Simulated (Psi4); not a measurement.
# C4H4 (1-buten-3-yne): B2PLYP/cc-pVDZ (density fitting for correlation), part 2 of 2

Psi4 1.11. Earlier steps stand in the parts before.

## (3) The distorted shape, same level

The input, c4h4.py:

```python
import psi4

psi4.set_memory(2200000000)
psi4.set_num_threads(1)
psi4.set_output_file('c4h4.out', False)

m = psi4.geometry("""
C     -0.991517     1.482537    -0.817073
C     -0.244467     0.738337    -0.237833
C      0.657203    -0.107643     0.456197
C      0.547523    -1.433923     0.511197
H     -1.757270     2.231190    -1.409380
H      1.479613     0.388077     0.965577
H      1.269513    -2.026933     1.058537
H     -0.261347    -1.955273     0.013657
units angstrom
symmetry c1
no_reorient
no_com
""")

options = {'basis': 'cc-pVDZ', 'puream': True, 'e_convergence': 1e-09, 'd_convergence': 1e-08, 'scf_type': 'pk', 'dft_radial_points': 99, 'dft_spherical_points': 590, 'num_frozen_docc': 4}
psi4.set_options(options)

E = psi4.energy('b2plyp')
print('E =', round(E, 9))
```

Run with:

```console
$ python c4h4.py
```

c4h4.out:

```text
Psi4 1.11 release

   => Loading Basis Set <=

    Name: CC-PVDZ
    Role: ORBITAL
    Keyword: BASIS

         ---------------------------------------------------------
                                   SCF
                              RKS Reference
                        1 Threads,   2098 MiB Core
         ---------------------------------------------------------

  ==> Geometry <==

    Molecular point group: c1
    Full point group: C1

    Geometry (in Angstrom), charge = 0, multiplicity = 1:

       Center              X                  Y                   Z               Mass
    ------------   -----------------  -----------------  -----------------  -----------------
         C           -0.991517000000     1.482537000000    -0.817073000000    12.000000000000
         C           -0.244467000000     0.738337000000    -0.237833000000    12.000000000000
         C            0.657203000000    -0.107643000000     0.456197000000    12.000000000000
         C            0.547523000000    -1.433923000000     0.511197000000    12.000000000000
         H           -1.757270000000     2.231190000000    -1.409380000000     1.007825032230
         H            1.479613000000     0.388077000000     0.965577000000     1.007825032230
         H            1.269513000000    -2.026933000000     1.058537000000     1.007825032230
         H           -0.261347000000    -1.955273000000     0.013657000000     1.007825032230

  Running in c1 symmetry.

  Rotational constants: A =      1.65498  B =      0.15695  C =      0.14336 [cm^-1]
  Rotational constants: A =  49615.15179  B =   4705.28304  C =   4297.70736 [MHz]
  Nuclear repulsion =   89.899816965977237

  Charge       = 0
  Multiplicity = 1
  Electrons    = 28
  Nalpha       = 14
  Nbeta        = 14

  ==> Algorithm <==

  SCF Algorithm Type is PK.
  DIIS enabled.
  MOM disabled.
  Fractional occupation disabled.
  Guess Type is SAD.
  Energy threshold   = 1.00e-09
  Density threshold  = 1.00e-08
  Integral threshold = 1.00e-12

  ==> Primary Basis <==

  Basis Set: CC-PVDZ
    Blend: CC-PVDZ
    Number of shells: 36
    Number of basis functions: 76
    Number of Cartesian functions: 80
    Spherical Harmonics?: true
    Max angular momentum: 2

  ==> DFT Potential <==

   => LibXC <=

    Version 7.1.2

   => Composite Functional: B2PLYP <=

    B2PLYP Double Hybrid Exchange-Correlation Functional

    Deriv               =              1
    GGA                 =           TRUE
    Meta                =          FALSE

    Exchange Hybrid     =           TRUE
    MP2 Hybrid          =           TRUE

   => Exchange Functionals <=

    0.4700     XC_GGA_X_B88

   => Exact (HF) Exchange <=

    0.5300               HF

   => Correlation Functionals <=

    0.7300     XC_GGA_C_LYP

   => MP2 Correlation <=

    0.2700       MP2

   => LibXC Density Thresholds  <==

    XC_GGA_C_LYP:  1.00E-14
    XC_GGA_X_B88:  1.00E-15

   => Molecular Quadrature <=

    Radial Scheme          =       TREUTLER
    Pruning Scheme         =           NONE
    Nuclear Scheme         =       TREUTLER

    Blocking Scheme        =         OCTREE
    BS radius alpha        =              1
    Pruning alpha          =              1
    Radial Points          =             99
    Spherical Points       =            590
    Total Points           =         442638
    Total Blocks           =           3160
    Max Points             =            256
    Max Functions          =             76
    Weights Tolerance      =       1.00E-15

  ==> Integral Setup <==

  Using in-core PK algorithm.
   Calculation information:
      Number of atoms:                   8
      Number of AO shells:              36
      Number of primitives:            108
      Number of atomic orbitals:        80
      Number of basis functions:        76

      Integral cutoff                 1.00e-12
      Number of threads:                 1

  Performing in-core PK
  Using 8564402 doubles for integral storage.
  We computed 214621 shell quartets total.
  Whereas there are 222111 unique shell quartets.

  ==> DiskJK: Disk-Based J/K Matrices <==

    J tasked:                  Yes
    K tasked:                  Yes
    wK tasked:                  No
    Memory [MiB]:              708
    Schwarz Cutoff:          1E-12

  Cached 100.0% of DFT collocation blocks in 0.845 [GiB].

  Minimum eigenvalue in the overlap matrix is 3.1589050703E-04.
  Reciprocal condition number of the overlap matrix is 6.4564961855E-05.
    Using symmetric orthogonalization.

  ==> Pre-Iterations <==

  SCF Guess: Superposition of Atomic Densities via on-the-fly atomic UHF (no occupation information).

   -------------------------
    Irrep   Nso     Nmo
   -------------------------
     A         76      76
   -------------------------
    Total      76      76
   -------------------------

  ==> Iterations <==

                        Total Energy        Delta E     RMS |[F,P]|

   @RKS iter SAD:  -153.50637522698474   -1.53506e+02   0.00000e+00
   @RKS iter   1:  -154.23501993484501   -7.28645e-01   6.32284e-03 DIIS/ADIIS
   @RKS iter   2:  -154.31101937810766   -7.59994e-02   4.55132e-03 DIIS/ADIIS
   @RKS iter   3:  -154.37665075607376   -6.56314e-02   1.23196e-03 DIIS/ADIIS
   @RKS iter   4:  -154.38099589253767   -4.34514e-03   2.34959e-04 DIIS/ADIIS
   @RKS iter   5:  -154.38117279885540   -1.76906e-04   3.13742e-05 DIIS
   @RKS iter   6:  -154.38117544836427   -2.64951e-06   1.52476e-05 DIIS
   @RKS iter   7:  -154.38117624547027   -7.97106e-07   3.71453e-06 DIIS
   @RKS iter   8:  -154.38117630768951   -6.22192e-08   6.72422e-07 DIIS
   @RKS iter   9:  -154.38117631422173   -6.53222e-09   2.35155e-07 DIIS
   @RKS iter  10:  -154.38117631511142   -8.89685e-10   7.68928e-08 DIIS
   @RKS iter  11:  -154.38117631515257   -4.11546e-11   2.35681e-08 DIIS
   @RKS iter  12:  -154.38117631515604   -3.46745e-12   3.51534e-09 DIIS
  Energy and wave function converged.

  ==> Post-Iterations <==

   Electrons on quadrature grid:
      Ntotal   =   28.0000000016 ; deviation = 1.637e-09

    Orbital Energies [Eh]
    ---------------------

    Doubly Occupied:

       1A    -10.654150     2A    -10.639584     3A    -10.638547
       4A    -10.630953     5A     -0.927326     6A     -0.846059
       7A     -0.710496     8A     -0.589749     9A     -0.548429
      10A     -0.519296    11A     -0.447200    12A     -0.392309
      13A     -0.326743    14A     -0.287011

    Virtual:

      15A      0.029172    16A      0.099291    17A      0.105238
      18A      0.154796    19A      0.157777    20A      0.193945
      21A      0.194127    22A      0.335282    23A      0.358268
      24A      0.402689    25A      0.460329    26A      0.533375
      27A      0.535664    28A      0.569164    29A      0.593198
      30A      0.631700    31A      0.654608    32A      0.661955
      33A      0.701982    34A      0.736453    35A      0.742269
      36A      0.771454    37A      0.826666    38A      0.842419
      39A      0.918996    40A      1.009190    41A      1.048800
      42A      1.055804    43A      1.061031    44A      1.131565
      45A      1.132305    46A      1.165900    47A      1.189184
      48A      1.231194    49A      1.348183    50A      1.420840
      51A      1.466419    52A      1.517975    53A      1.531416
      54A      1.553929    55A      1.586878    56A      1.647169
      57A      1.656882    58A      1.714634    59A      1.790198
      60A      1.814798    61A      1.820155    62A      1.875341
      63A      1.976253    64A      2.037694    65A      2.058114
      66A      2.137498    67A      2.177942    68A      2.327413
      69A      2.409265    70A      2.502223    71A      2.545793
      72A      2.647341    73A      2.723121    74A      2.907027
      75A      3.197733    76A      3.247088

    Final Occupation by Irrep:
              A
    DOCC [    14 ]
    NA   [    14 ]
    NB   [    14 ]

  @RKS Final Energy:  -154.38117631515604

   => Energetics <=

    Nuclear Repulsion Energy =             89.8998169659772373
    One-Electron Energy =                -384.3019376476264597
    Two-Electron Energy =                 151.0548231908517494
    DFT Exchange-Correlation Energy =     -11.0338788243586094
    Empirical Dispersion Energy =           0.0000000000000000
    VV10 Nonlocal Energy =                  0.0000000000000000
    Total Energy =                       -154.3811763151560399

Computation Completed

Properties will be evaluated at   0.000000,   0.000000,   0.000000 [a0]

Properties computed using the SCF density matrix

 Multipole Moments:

 ------------------------------------------------------------------------------------
     Multipole            Electronic (a.u.)      Nuclear  (a.u.)        Total (a.u.)
 ------------------------------------------------------------------------------------

 L = 1.  Multiply by 2.5417464519 to convert [e a0] to [Debye]
 Dipole X            :         -0.9923606            1.0260476            0.0336870
 Dipole Y            :         -5.2095415            5.1266550           -0.0828864
 Dipole Z            :         -0.1642879            0.1952446            0.0309567
 Magnitude           :                                                    0.0946747

 ------------------------------------------------------------------------------------

	total time  =         25 seconds =       0.42 minutes

   => Loading Basis Set <=

    Name: (CC-PVDZ AUX)
    Role: RIFIT
    Keyword: DF_BASIS_MP2

	 --------------------------------------------------------
	                          DF-MP2
	      2nd-Order Density-Fitted Moller-Plesset Theory
	              RMP2 Wavefunction,   1 Threads

	 --------------------------------------------------------

   => Auxiliary Basis Set <=

  Basis Set: (CC-PVDZ AUX)
    Blend: CC-PVDZ-RI
    Number of shells: 96
    Number of basis functions: 280
    Number of Cartesian functions: 324
    Spherical Harmonics?: true
    Max angular momentum: 3

	 --------------------------------------------------------
	                 NBF =    76, NAUX =   280
	 --------------------------------------------------------
	   CLASS    FOCC     OCC    AOCC    AVIR     VIR    FVIR
	   PAIRS       4      14      10      62      62       0
	 --------------------------------------------------------

	-----------------------------------------------------------
	 ==================> DF-MP2 Energies <====================
	-----------------------------------------------------------
	 Reference Energy          =    -154.3811763151560399 [Eh]
	 Singles Energy            =      -0.0000000000000000 [Eh]
	 Same-Spin Energy          =      -0.1600934982634999 [Eh]
	 Opposite-Spin Energy      =      -0.4851906235492513 [Eh]
	 Correlation Energy        =      -0.6452841218127512 [Eh]
	 Total Energy              =    -155.0264604369687902 [Eh]
	-----------------------------------------------------------
	 ================> DF-SCS-MP2 Energies <==================
	-----------------------------------------------------------
	 SCS Same-Spin Scale       =       0.3333333333333333 [-]
	 SCS Opposite-Spin Scale   =       1.2000000000000000 [-]
	 SCS Same-Spin Energy      =      -0.0533644994211666 [Eh]
	 SCS Opposite-Spin Energy  =      -0.5822287482591015 [Eh]
	 SCS Correlation Energy    =      -0.6355932476802681 [Eh]
	 SCS Total Energy          =    -155.0167695628363163 [Eh]
	-----------------------------------------------------------

    B2PLYP Energy Summary
    ---------------------
    DFT Reference Energy                  =  -154.3811763151560399
    Scaled MP2 Correlation                =    -0.1742267128894428
    @Final double-hybrid DFT total energy =  -154.5554030280454754

	total time  =          1 seconds =       0.02 minutes
```

The script printed:

```text
E = -154.555403028
```

It took 28 s on 1 thread of Intel Xeon at 2.50GHz (Skylake/Cascade Lake), shared host; peak memory 1.2 GiB.

## (4) Summary of results

What follows sums up all 2 parts.

Level: B2PLYP/cc-pVDZ (density fitting for correlation), 4 core orbitals frozen.

```
                                                         quantity          value
                                        first shape: total energy  -154.56848 Eh
                   first shape: HOMO energy (SCF part's orbitals)       -7.84 eV
                   first shape: LUMO energy (SCF part's orbitals)        0.76 eV
                 first shape: HOMO–LUMO gap (SCF part's orbitals)        8.59 eV
                                    distorted shape: total energy  -154.55540 Eh
               distorted shape: HOMO energy (SCF part's orbitals)       -7.81 eV
               distorted shape: LUMO energy (SCF part's orbitals)        0.79 eV
             distorted shape: HOMO–LUMO gap (SCF part's orbitals)        8.60 eV
energy change with the C1–H5 bond stretched from 1.064 to 1.224 Å       0.356 eV
```

In words: With the C1–H5 bond stretched from 1.064 to 1.224 Å the energy rises by 0.36 eV (34.3 kJ/mol). The first shape isn't relaxed at this level, so the change isn't measured from a minimum.
